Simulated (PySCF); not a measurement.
Ionisation energies (eV) were calculated with PySCF 2.14 by PBE0, MP2 (valence), LDA, in another order, as differences of total energies without spin-orbit coupling. The measured values are between term centres (NIST).

```
                            species  measured       A       B       C
     Al (cc-pVDZ-DK, spin-free X2C)     5.977   6.019   5.725   6.085
Cl⁺ (cc-pV(D+d)Z, non-relativistic)    23.771  23.977  23.013  23.829
 Tc (cc-pVDZ-PP with ECP28MDF, ECP)     7.119   7.378   6.562   6.780
 Te (cc-pVDZ-PP with ECP28MDF, ECP)     8.749   8.946   8.058   8.686
    Gd (cc-pVDZ-X2C, spin-free X2C)     6.163   6.351   5.925   5.995
   Yb⁺ (cc-pVDZ-X2C, spin-free X2C)    12.179  12.628  12.053  12.148
    Am (cc-pVDZ-X2C, spin-free X2C)     5.974   6.112   5.795   5.712
    No (cc-pVDZ-X2C, spin-free X2C)     6.626   6.936   6.509   6.487
```

Task: Which column is which method?

Result: A is LDA (mean error 0.22 eV); B is MP2 (valence) (mean error -0.36 eV); C is PBE0 (mean error -0.10 eV). LDA overbinds the outer electron and comes out highest. Valence MP2 in a finite basis recovers only part of the missing correlation, so it stays below experiment on average. PBE0, with a quarter of exact exchange, lies close to experiment on average.
